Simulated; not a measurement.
Cost and result for the atomization energy of C2H4ClFO, SMILES `OC(Cl)CF` (9 atoms, 8 bonds).

```xyz
9

O    -1.2601    0.5990    0.7429
C     0.0532    0.5763    0.3566
Cl    0.4151    1.8732   -0.8614
C     0.4640   -0.7615   -0.2136
F    -0.4198   -1.1179   -1.2107
H    -1.7912    0.2520    0.0154
H     0.6658    0.8223    1.2236
H     1.4720   -0.7264   -0.6289
H     0.4011   -1.5169    0.5761
```

Charge 0, multiplicity 1. The geometry is a stationary point of PBE0-D4/def2-TZVP. It is one conformer, not always the lowest. Program: an electronic-structure code. All runs use 4 threads of an INTEL XEON PLATINUM 8581C on a shared host. Times are those of one run each, without the atoms' runs, and a repeat can differ threefold. Electronic energies, without spin–orbit coupling; frozen cores. CCSD(T)/CBS adds CCSD(T) − MP2 in def2-TZVPP to the MP2 limit, and its time is that of the two runs behind it. T1 = 0.011.

CCSD(T)/CBS is a level of theory with its own doubt, some kJ/mol a heavy atom from the limit and from the frozen cores, so smaller differences don't rank the functionals.

| level | functions | atomization (kJ/mol) | difference from CCSD(T)/CBS | per bond |
| --- | --- | --- | --- | --- |
| ωB97M-V/def2-TZVPP (with forces) | 222 | 3362.4 | 11.0 | 1.4 |
| r2SCANh-D4/def2-TZVPP | 222 | 3332.9 | -18.5 | -2.3 |
| revPBE-D4/def2-TZVPP | 222 | 3354.5 | 3.1 | 0.4 |
| BLYP-D4/def2-TZVPP | 222 | 3347.8 | -3.6 | -0.5 |
| PBE0-D4/def2-TZVPP | 222 | 3366.4 | 15.0 | 1.9 |
| CCSD(T)/def2-SVP | 94 | 3162.2 | -189.2 | -23.6 |
| MP2/def2-QZVPP | 418 | 3405.2 | 53.8 | 6.7 |
| B2PLYP/def2-TZVPP | 222 | 3304.9 | -46.5 | -5.8 |
| ωB97X-V/def2-TZVPP | 222 | 3355.6 | 4.2 | 0.5 |
| CCSD(T)/def2-TZVPP | 222 | 3256.3 | -95.1 | -11.9 |
| CCSD(T)/CBS(def2) | – | 3351.4 | 0.0 | 0.0 |
| PBE-QIDH/def2-TZVPP | 222 | 3329.2 | -22.2 | -2.8 |
| BHLYP-D4/def2-TZVPP | 222 | 3196.0 | -155.4 | -19.4 |

Question: Order the runs by time, with rough figures. (Estimate.)

Answer: The calculation gave: revPBE-D4/def2-TZVPP 1.1 s; BLYP-D4/def2-TZVPP 1.1 s; PBE0-D4/def2-TZVPP 1.6 s; BHLYP-D4/def2-TZVPP 1.7 s; r2SCANh-D4/def2-TZVPP 2.3 s; CCSD(T)/def2-SVP 2.4 s; B2PLYP/def2-TZVPP 2.7 s; PBE-QIDH/def2-TZVPP 2.9 s; ωB97X-V/def2-TZVPP 3.5 s; ωB97M-V/def2-TZVPP (with forces) 4.8 s; MP2/def2-QZVPP 12 s; CCSD(T)/def2-TZVPP 51 s; CCSD(T)/CBS(def2) 63 s.

From BLYP to BHLYP (50 % exact exchange), in def2-TZVPP and without D4, the atomization energy moves by −133.0 kJ/mol: exact exchange takes away binding that semilocal exchange gives to molecules. Leaving LDA and LC-ωPBE aside and taking each functional with its dispersion term where it has one, the values, not all of them listed here, spread over 264.6 kJ/mol, from BHLYP-D4 to PBE-D4. LDA lies +509.1 kJ/mol from PBE without D4, its usual overbinding. The D4 term adds +26.1 kJ/mol with B3LYP and +13.4 kJ/mol with PBE0; it sums over pairs of atoms, weighted by their polarisabilities, and B3LYP, whose exchange is more repulsive, gets the larger term.

B3LYP here is the variant with VWN-RPA as its local correlation; programs differ in this.

Wall times of runs on species here (9 atoms): PBE0-D4/def2-SVP single point, 0.6 s; LC-wPBE/def2-TZVPP single point, 1.4 s; BHLYP-D4/def2-TZVPP single point, 1.7 s; PBE0-D4/def2-QZVPP single point, 4.1 s; wB97M-V/def2-QZVPP single point, 9.5 s; PBE0-D4/def2-TZVP vibrational analysis, 72 s. They ran on 4 threads of Intel Xeon Platinum 8581C. The machines were shared, and the program was a development build.
